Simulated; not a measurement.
We consider 1T (CdI2-type) VSe2 (undistorted form, which takes a superstructure on cooling), described by PBE-D3(BJ) (plane waves, PAW).

Numerical settings: plane-wave cutoff 500 eV, scalar-relativistic PAW data made under PBE.

Computed at the level's own relaxed cell.

Estimate the volume per atom, lattice constant a and lattice parameter c that the calculation returns.


- volume per atom: 18.71 Å³/atom
- lattice constant a: 3.288 Å
- lattice parameter c: 5.994 Å

Note: the volume lies 6 % below that of the published cell.

Cost on a shared machine: roughly 100 core-seconds.

The program is an electronic-structure code.
